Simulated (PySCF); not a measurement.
Spectra and structures to be paired. The calculation used PySCF 2.14.0, density-fitted response routines, TDDFT CAM-B3LYP/def2-SVPD, vertical, gas phase, core orbitals frozen in the response. Geometries: GFN2-xTB; one conformer of each isolated species. Triplets are in the Tamm–Dancoff approximation.

A. `Cl` (HCl)
B. `C[C@H](S)C(=O)C[SiH3]` (C4H10OSSi)
C. `Fc1cncc(F)c1` (C5H3F2N)
D. `C#CC=O` (C3H2O)
E. `N#CC(C#N)C#N` (C4HN3)

Lowest singlet levels (six at most, fewer where fewer were computed) with oscillator strengths:

1. 321 nm (f 0.000); 250 nm (f 0.000); 210 nm (f 0.111); 177 nm (f 0.000); 165 nm (f 0.005); 150 nm (f 0.006); T1 3.26 eV
2. 282 nm (f 0.003); 234 nm (f 0.009); 203 nm (f 0.037); 185 nm (f 0.009); 178 nm (f 0.029); 172 nm (f 0.013); T1 3.88 eV
3. 161 nm (f 0.001 summed over 2 states); 159 nm (f 0.000); 155 nm (f 0.000); 153 nm (f 0.003 summed over 2 states); 151 nm (f 0.013 summed over 2 states); T1 6.38 eV
4. 241 nm (f 0.004); 229 nm (f 0.068); 210 nm (f 0.000); 193 nm (f 0.022); 169 nm (f 0.453); 166 nm (f 0.000); T1 4.24 eV
5. 161 nm (f 0.054 summed over 2 states); 124 nm (f 0.246 summed over 2 states); 121 nm (f 0.043 summed over 2 states); 117 nm (f 0.000 summed over 2 states); T1 7.13 eV

Question: Match each spectrum to its molecule.

Answer: 1 = D, 2 = B, 3 = E, 4 = C, 5 = A.
- A: S1 at 7.71 eV, HOMO-1/HOMO→LUMO (≥94%); Löwdin shares by element: HOMO (one of a set within 0.03 eV) chlorine 93%, hydrogen 7%; LUMO chlorine 68%, hydrogen 32%; HOMO -10.98 and LUMO 0.75 eV; point group C∞v, 2 of its 8 listed states under f = 0.0005.
- B: S1 at 4.40 eV, HOMO→LUMO (52%), HOMO-1→LUMO (36%); Löwdin shares by element: HOMO sulfur 54%, oxygen 16%, carbon 16% or more; LUMO carbon 27% or more, oxygen 23%, sulfur 18%, silicon 8% (atoms not listed hold the other 24%); HOMO -8.43 and LUMO 0.09 eV.
- C: S1 at 5.13 eV, HOMO-1→LUMO (98%); Löwdin shares by element: HOMO carbon 72% or more (atoms not listed hold the other 28%); LUMO carbon 45% or more, nitrogen 25% (atoms not listed hold the other 30%); HOMO -9.09 and LUMO -0.32 eV; point group C2v, 2 of its 6 listed states under f = 0.0005.
- D: S1 at 3.87 eV, HOMO→LUMO (96%); Löwdin shares by element: HOMO oxygen 68%, carbon 23% or more, hydrogen 9% or more; LUMO carbon 65%, oxygen 28%; HOMO -9.77 and LUMO -1.13 eV; point group Cs, 3 of its 6 listed states under f = 0.0005.
- E: S1 at 7.72 eV, HOMO-1/HOMO→LUMO+1 (≥40%); Löwdin shares by element: HOMO (one of a set within 0.03 eV) nitrogen 55%, carbon 15% or more (atoms not listed hold the other 30%); LUMO carbon 40% or more, hydrogen 24% (atoms not listed hold the other 36%); HOMO -12.43 and LUMO -0.20 eV; point group C3v, 2 of its 8 listed states under f = 0.0005.
A and E have S1 within 0.01 eV of each other; their strongest listed levels stand at 9.98 eV (f 0.246) and 8.19 eV (f 0.013).

A slash joins orbitals within 0.01 eV of each other, whose weights are summed (≥ marks a lower bound).

Run times: 5 timed runs behind this (TDDFT CAM-B3LYP/def2-SVPD; inputs of 2 to 17 atoms) took 0.4 to 36 s of wall time each (median 8.7 s), on one thread of Intel Xeon 6975P-C (where recorded). Some hosts were shared with other jobs, which can slow a run.
